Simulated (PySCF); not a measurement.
# Atomic charges by several schemes

Species: C3H8FN.
Structure used (GFN2-xTB, dihedral held), in Å, numbered top down from 1:
```xyz
13
C3H8FN angstrom
C     -1.0692   -0.7430   -0.3464
C     -0.0019   -0.0163    0.4843
N     -0.2299    1.4129    0.6152
C      1.3829   -0.2253   -0.1323
F      1.4525    0.3684   -1.3704
H     -2.0566   -0.5818    0.0819
H     -0.8736   -1.8120   -0.3692
H     -1.0651   -0.3661   -1.3675
H      0.0235   -0.4403    1.4955
H     -1.1571    1.5928    0.9833
H     -0.1626    1.8548   -0.2961
H      2.1522    0.2514    0.4811
H      1.6036   -1.2870   -0.2733
```

Density: PBE0/pcSseg-1 (PySCF); schemes: Mulliken, IAO, Hirshfeld and ESP-fitted. The geometry is a constrained GFN2-xTB structure with the dihedral N3–C2–C4–F5 held at 300°, isolated molecule; it need not be a minimum.

Task: For which atoms does the sign change between the 4 schemes (beyond +0.03 e in one, beyond −0.03 e in another)?

Result: C2 and C4. Atomic charges aren't observables, and each scheme defines them in its own way.

Task: At which atom do the 4 schemes differ most?

Result: At N3: from -1.005 (ESP-fitted) to -0.244 e (Hirshfeld), 0.761 e apart.

Task: Give the atomic charges in each scheme.

Result: In e:

| atom | environment | Mulliken | IAO | Hirshfeld | ESP-fitted |
| --- | --- | --- | --- | --- | --- |
| C1 | methyl carbon | -0.233 | -0.442 | -0.132 | -0.519 |
| C2 | sp3 carbon bound to nitrogen | -0.208 | -0.009 | +0.013 | +0.471 |
| N3 | primary amine nitrogen | -0.424 | -0.581 | -0.244 | -1.005 |
| C4 | sp3 C–F carbon | +0.208 | +0.039 | +0.023 | -0.129 |
| F5 | alkyl fluorine | -0.347 | -0.332 | -0.114 | -0.187 |
| H6 | methyl hydrogen | +0.109 | +0.137 | +0.038 | +0.121 |
| H7 | methyl hydrogen | +0.103 | +0.136 | +0.039 | +0.122 |
| H8 | methyl hydrogen | +0.114 | +0.145 | +0.035 | +0.137 |
| H9 | methine hydrogen | +0.121 | +0.139 | +0.044 | +0.020 |
| H10 | N–H hydrogen | +0.168 | +0.242 | +0.109 | +0.378 |
| H11 | N–H hydrogen | +0.176 | +0.246 | +0.101 | +0.375 |
| H12 | methylene hydrogen | +0.111 | +0.146 | +0.043 | +0.118 |
| H13 | methylene hydrogen | +0.101 | +0.134 | +0.044 | +0.098 |

Mean size of the charges over all atoms: ESP-fitted 0.283 e, IAO 0.210 e, Mulliken 0.186 e, Hirshfeld 0.075 e. Each set sums to the total charge, 0, to within 0.001 e. The Hirshfeld scheme divides the density at each point in proportion to the densities of the neutral, spherically averaged free atoms.

Task: Sum the charges by element, for elements with more than one atom.

Result: 
```csv
element,atoms,Mulliken,IAO,Hirshfeld,ESP-fitted
C,3,-0.232,-0.412,-0.095,-0.177
H,8,+1.003,+1.325,+0.454,+1.368
```

Task: How many electrons does the ESP-fitted scheme count on C2?

Result: Z − q = 6 − (+0.471) = 5.529.

Task: How closely do the schemes follow one another over all atoms?

Result: Correlation coefficient and root-mean-square difference: IAO with Hirshfeld 0.99, 0.166 e; Mulliken with IAO 0.92, 0.108 e; Hirshfeld with ESP-fitted 0.91, 0.297 e; Mulliken with Hirshfeld 0.90, 0.130 e; IAO with ESP-fitted 0.88, 0.199 e; Mulliken with ESP-fitted 0.65, 0.293 e.

Cost: the PBE0/pcSseg-1 NMR shielding run behind this (13 atoms in its input) took 9.9 s on one thread (processor not recorded).
